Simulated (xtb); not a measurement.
# One shape, several levels: C4H7 (SMILES [CH2]/C=C\C)

Aim: a comparison of 3 runs (GFN2-xTB, GFN0-xTB, GFN1-xTB) of C4H7. 

Program for the calculation: xtb 6.7.1.

4 further runs of the same task are left out: 4 set aside as unsound or not needed.

## (1) The molecule

C4H7 has 11 atoms, charge 0, and is taken as a doublet. As SMILES, `[CH2]/C=C\C`. One bond was lengthened or shortened from a relaxed shape.

Bond lengths: C1–C2 1.369 Å, C2–C3 1.382 Å, C3–C4 1.487 Å, C1–H5 1.236 Å, C1–H6 1.074 Å, C2–H7 1.083 Å, C3–H8 1.079 Å, C4–H9 1.090 Å, C4–H10 1.087 Å, C4–H11 1.093 Å. Some angles: C1–C2–C3 125.9°, C2–C3–C4 124.2°, C1–C2–H7 117.4°, C3–C2–H7 116.7°, C2–C1–H5 121.9°, C2–C1–H6 121.1°, C2–C3–H8 118.6°, C4–C3–H8 117.3°, C3–C4–H9 111.0°, C3–C4–H10 111.0°.

## (2) Energy and forces at GFN2-xTB (run 1)

File .CHRG:

```
0
```

File .UHF:

```
1
```

File struc.xyz:

```xyz
11

C     -0.46252     1.64006    -0.19562
C     -0.51887     0.77346     0.86224
C     -0.09858    -0.54270     0.85514
C      0.48677    -1.22578    -0.32856
H     -0.00958     1.30075    -1.29421
H     -0.81021     2.65252    -0.10322
H     -0.92682     1.14839     1.79328
H     -0.18291    -1.11619     1.76540
H     -0.13597    -1.07884    -1.21154
H      0.59455    -2.29214    -0.14908
H      1.47334    -0.81693    -0.56078
```

On the command line:

```bash
xtb struc.xyz --grad --gfn 2 --json | tee out.txt
```

The log of the run:

```text
* xtb version 6.7.1
[...]
          :  # basis functions                  23          :
[...]
          :  # electrons                        23          :
[...]
          :  Hamiltonian                  GFN2-xTB          :
[...]
          :  net charge                          0          :
          :  unpaired electrons                  1          :
[...]
   *** convergence criteria satisfied after 10 iterations ***
[...]
         ::                     SUMMARY                     ::
         :::::::::::::::::::::::::::::::::::::::::::::::::::::
         :: total energy             -12.028256680236 Eh    ::
         :: gradient norm              0.086146926635 Eh/a0 ::
         :: HOMO-LUMO gap              4.133989416377 eV    ::
         ::.................................................::
         :: SCC energy               -12.230959946657 Eh    ::
         :: -> isotropic ES            0.002158001711 Eh    ::
         :: -> anisotropic ES          0.003997356157 Eh    ::
         :: -> anisotropic XC          0.011644881795 Eh    ::
         :: -> dispersion             -0.004964376662 Eh    ::
         :: repulsion energy           0.202703266421 Eh    ::
         :: add. restraining           0.000000000000 Eh    ::
         :: total charge               0.000000000000 e     ::
         :::::::::::::::::::::::::::::::::::::::::::::::::::::
[...]
        12        1.0000           -0.3122630              -8.4971 (HOMO)
        13                         -0.1603417              -4.3631 (LUMO)
[...]
     #   Z          covCN         q      C6AA      α(0)
     1   6 C        2.773    -0.082    30.042     8.977
     2   6 C        2.888    -0.028    28.710     8.785
     3   6 C        2.892    -0.039    28.966     8.824
     4   6 C        3.753    -0.101    22.482     6.761
     5   1 H        0.858     0.011     2.902     2.669
     6   1 H        0.926     0.036     2.506     2.476
     7   1 H        0.925     0.031     2.572     2.508
     8   1 H        0.926     0.028     2.614     2.528
     9   1 H        0.924     0.053     2.289     2.366
    10   1 H        0.925     0.039     2.462     2.454
    11   1 H        0.924     0.054     2.273     2.358
[...]
     #   Z sym  total        # sym  WBO       # sym  WBO       # sym  WBO
 ---------------------------------------------------------------------------
     1   6 C    3.769 --     2 C    1.548     6 H    0.982     5 H    0.969
                             3 C    0.226
     2   6 C    3.993 --     1 C    1.548     3 C    1.451     7 H    0.961
     3   6 C    3.758 --     2 C    1.451     4 C    1.064     8 H    0.975
                             1 C    0.226
     4   6 C    3.998 --     3 C    1.064    10 H    0.987     9 H    0.963
                            11 H    0.953
     5   1 H    1.000 --     1 C    0.969
     6   1 H    0.999 --     1 C    0.982
     7   1 H    0.999 --     2 C    0.961
     8   1 H    0.999 --     3 C    0.975
     9   1 H    0.997 --     4 C    0.963
    10   1 H    0.998 --     4 C    0.987
[...]
molecular dipole:
                 x           y           z       tot (Debye)
 q only:        0.076      -0.170      -0.039
   full:        0.086      -0.170      -0.046       0.499
molecular quadrupole (traceless):
[...]
          | TOTAL ENERGY              -12.028256680236 Eh   |
          | GRADIENT NORM               0.086146926635 Eh/α |
          | HOMO-LUMO GAP               4.133989416377 eV   |
           -------------------------------------------------
[...]
```

Standard error:

```text
normal termination of xtb
```

Run time: 0.025 s. Hardware: 1 thread of Intel Xeon 6975P-C (Granite Rapids), shared host.

## (3) Energy and forces at GFN0-xTB (run 2)

File input.inp:

```
$chrg 0
$spin 1
$end
```

File geom.xyz:

```xyz
11

C     -0.46252400     1.64006100    -0.19561500
C     -0.51887400     0.77346100     0.86224500
C     -0.09858400    -0.54269900     0.85513500
C      0.48676600    -1.22577900    -0.32856500
H     -0.00958000     1.30075000    -1.29421000
H     -0.81021400     2.65252100    -0.10322500
H     -0.92682400     1.14839100     1.79328500
H     -0.18291400    -1.11618900     1.76540500
H     -0.13597400    -1.07883900    -1.21153500
H      0.59454600    -2.29213900    -0.14907500
H      1.47333600    -0.81692900    -0.56078500
```

On the command line:

```bash
xtb geom.xyz --input input.inp --gfn 0 --grad --json -P 1 | tee run.log
```

The log of the run (excerpt; [...] marks lines left out):

```text
* xtb version 6.7.1
[...]
          :  # basis functions                  30          :
[...]
          :  # electrons                        23          :
[...]
 Zeroth order Hamiltonian       ...        0 min,  0.000 sec ( 11.478%)
[...]
         ::                     SUMMARY                     ::
         :::::::::::::::::::::::::::::::::::::::::::::::::::::
         :: total energy             -12.262531198066 Eh    ::
         :: gradient norm              0.082282024667 Eh/a0 ::
         :: HOMO-LUMO gap              3.925135256212 eV    ::
         ::.................................................::
         :: H0 energy                -12.456141945567 Eh    ::
         :: repulsion energy           0.212329910764 Eh    ::
         :: electrostat energy        -0.016357151123 Eh    ::
         :: -> Gsolv                   0.000000000000 Eh    ::
         ::    -> Gsasa                0.000000000000 Eh    ::
         ::    -> Gshift               0.000000000000 Eh    ::
         :: dispersion energy         -0.002362012140 Eh    ::
         :: short-range corr.          0.000000000000 Eh    ::
         :: add. restraining           0.000000000000 Eh    ::
         :: total charge               0.000000000000 e     ::
         :::::::::::::::::::::::::::::::::::::::::::::::::::::
[...]
        12        1.0000           -0.3617916              -9.8449 (HOMO)
        13                         -0.2175456              -5.9197 (LUMO)
[...]
          | TOTAL ENERGY              -12.262531198066 Eh   |
          | GRADIENT NORM               0.082282024667 Eh/α |
          | HOMO-LUMO GAP               3.925135256212 eV   |
           -------------------------------------------------
[...]
```

Standard error:

```text
normal termination of xtb
```

Run time: 0.025 s. Hardware: 1 thread of Intel Xeon 6975P-C (Granite Rapids), shared host.

## (4) Energy and forces at GFN1-xTB (run 3)

File geom.xyz:

```xyz
11

C     -0.462524     1.640061    -0.195615
C     -0.518874     0.773461     0.862245
C     -0.098584    -0.542699     0.855135
C      0.486766    -1.225779    -0.328565
H     -0.009580     1.300750    -1.294210
H     -0.810214     2.652521    -0.103225
H     -0.926824     1.148391     1.793285
H     -0.182914    -1.116189     1.765405
H     -0.135974    -1.078839    -1.211535
H      0.594546    -2.292139    -0.149075
H      1.473336    -0.816929    -0.560785
```

On the command line:

```bash
xtb geom.xyz --chrg 0 --uhf 1 --json --grad --gfn 1 > geom.out 2> xtb.err
```

The log of the run:

```text
* xtb version 6.7.1
[...]
          :  # basis functions                  30          :
[...]
          :  # electrons                        23          :
[...]
          :  Hamiltonian                  GFN1-xTB          :
[...]
          :  net charge                          0          :
          :  unpaired electrons                  1          :
[...]
   *** convergence criteria satisfied after 9 iterations ***
[...]
         ::                     SUMMARY                     ::
         :::::::::::::::::::::::::::::::::::::::::::::::::::::
         :: total energy             -12.135569847126 Eh    ::
         :: gradient norm              0.091292168138 Eh/a0 ::
         :: HOMO-LUMO gap              4.062365768299 eV    ::
         ::.................................................::
         :: SCC energy               -12.328562001836 Eh    ::
         :: -> electrostatic           0.000499081079 Eh    ::
         :: repulsion energy           0.196086784986 Eh    ::
         :: dispersion energy         -0.003094630276 Eh    ::
         :: halogen bond corr.         0.000000000000 Eh    ::
         :: add. restraining           0.000000000000 Eh    ::
         :: total charge               0.000000000000 e     ::
         :::::::::::::::::::::::::::::::::::::::::::::::::::::
[...]
        12        1.0000           -0.3493540              -9.5064 (HOMO)
        13                         -0.2000648              -5.4440 (LUMO)
[...]
     #   Z sym  total        # sym  WBO       # sym  WBO       # sym  WBO
 ---------------------------------------------------------------------------
     1   6 C    3.777 --     2 C    1.549     6 H    0.986     5 H    0.972
                             3 C    0.228
     2   6 C    3.997 --     1 C    1.549     3 C    1.451     7 H    0.966
     3   6 C    3.757 --     2 C    1.451     4 C    1.056     8 H    0.978
                             1 C    0.228
     4   6 C    3.998 --     3 C    1.056    10 H    0.986     9 H    0.967
                            11 H    0.958
     5   1 H    1.002 --     1 C    0.972
     6   1 H    1.010 --     1 C    0.986
     7   1 H    1.005 --     2 C    0.966
     8   1 H    1.005 --     3 C    0.978
     9   1 H    1.007 --     4 C    0.967
    10   1 H    1.007 --     4 C    0.986
[...]
          | TOTAL ENERGY              -12.135569847126 Eh   |
          | GRADIENT NORM               0.091292168138 Eh/α |
          | HOMO-LUMO GAP               4.062365768299 eV   |
           -------------------------------------------------
[...]
```

Standard error:

```text
normal termination of xtb
```

Run time: 0.025 s. Hardware: 1 thread of Intel Xeon 6975P-C (Granite Rapids), shared host.

## (5) All runs side by side

```
run     level  energy (Eh)  dipole moment (D)  HOMO energy (eV)  LUMO energy (eV)  wall time
  1  GFN2-xTB   -12.028257               0.50             -8.50             -4.36    0.025 s
  2  GFN0-xTB   -12.262531               0.64             -9.84             -5.92    0.025 s
  3  GFN1-xTB   -12.135570               0.47             -9.51             -5.44    0.025 s
```

## (6) What came out

```
                          quantity         value
               run 3: total energy  -12.13557 Eh
              run 3: dipole moment        0.47 D
run 3: HOMO energy (partly filled)      -9.51 eV
                run 3: LUMO energy      -5.44 eV
          run 3: dispersion energy  -8.12 kJ/mol
   run 3: largest force on an atom    3.418 eV/Å
```

In words: The dipole moment (its size) runs from 0.47 D (GFN1-xTB) to 0.64 D (GFN0-xTB). Force-field and semi-empirical energies have zeros of their own, so their totals don't compare. All runs together took 0.075 s, the longest 0.025 s.
